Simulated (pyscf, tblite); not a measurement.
Routes from AlH [singlet] + ethylene (H₂C=CH₂)

Candidate steps break at most two bonds and form at most two. Each was searched with GFN2-xTB (tblite) first. PySCF, gas phase, ωB97X-D3(BJ)/def2-SVP geometries. Energies: ωB97M-D3(BJ)/def2-TZVP, kJ/mol, from the separated reactants, singlet surface; ΔG‡ with ideal gas, 1 atm, RRHO with modes under 100 cm⁻¹ raised to 100, one conformer, R ln 2 for chiral ones without a mode under 150 cm⁻¹.

```
products                                  type    ΔE‡    ΔE  ΔG‡ 298 K  ΔG‡ 900 K  ν‡ (cm⁻¹)
------------------------  --------------------  -----  ----  ---------  ---------  ---------
H₂C=CH–Al [singlet] + H₂  four-centre exchange   92.7  +4.7      119.7      188.0      1270i
AlH [singlet] + H₂C=CH₂   four-centre exchange  137.1   0.0      172.7      250.2       697i
```

Row 1: On the reactant side the descent ends in a bound adduct (not fully relaxed), 41.1 kJ/mol under the separated species and 128.8 kJ/mol under the saddle at ωB97X-D3(BJ)/def2-TZVP. Row 2: On the reactant side the descent ends in a bound adduct, 44.3 kJ/mol under the separated species and 183.2 kJ/mol under the saddle at ωB97X-D3(BJ)/def2-TZVP. On the product side the descent ends in a bound adduct, 44.3 kJ/mol under the separated species and 183.2 kJ/mol under the saddle at ωB97X-D3(BJ)/def2-TZVP. 

Candidates for which no direct saddle was found, with how the search ended (this doesn't prove that none exists):
- AlH₃ + HC≡CH: saddle search did not converge
- AlH₃ + :C=CH₂: search ended on a saddle between other species
- SMILES [CH2]1[CH2][AlH]1: search ended on a saddle between other species
- H₂C=CH–AlH₂: saddle search did not converge
- H₃C–CH₂–Al: search ended on a saddle between other species
- :HC–CH₂–AlH₂: search ended on a saddle between other species

Plain bond fissions and candidates not yet searched are not listed, and one of them may be faster. Each barrier is that of the saddle found; lower ones may exist.
